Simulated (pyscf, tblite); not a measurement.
## Routes from H₃Si–PH–SiH₃ (SMILES [SiH3]P[SiH3]) + H• (SMILES [H])

Candidate steps break at most two bonds and form at most two. Each was searched with GFN2-xTB (tblite) first. Optimised with ωB97X-D3(BJ)/def2-SVP in PySCF. Energies: ωB97M-D3(BJ)/def2-TZVP, kcal/mol, from the separated reactants, doublet surface; ΔG‡ with ideal gas, 1 atm, RRHO with modes under 100 cm⁻¹ raised to 100, one conformer, R ln 2 for chiral ones without a mode under 150 cm⁻¹.

```json
[
 {"products": "•H₂Si–PH–SiH₃ + H₂", "type": "hydrogen abstraction", "ΔE‡": "4.3", "ΔE": "-14.2", "ΔG‡ 298 K": "9.2", "ΔG‡ 900 K": "22.4", "ν‡ (cm⁻¹)": "925i"},
 {"products": "SiH₄ + H₃Si–PH•", "type": "substitution at Si", "ΔE‡": "4.8", "ΔE": "-20.8", "ΔG‡ 298 K": "11.3", "ΔG‡ 900 K": "25.4", "ν‡ (cm⁻¹)": "613i"}
]
```

Candidates for which no direct saddle was found, with how the search ended (this doesn't prove that none exists):
- SiH₃ + H₃Si–PH₂, tried only as a concerted exchange (H• adds to one Si, an H of that Si moves to P, and the other Si–P bond breaks), not as plain attack of H• at P: search ended on a saddle between other species

Plain bond fissions and candidates not yet searched are not listed, and one of them may be faster. Each barrier is that of the saddle found; lower ones may exist.
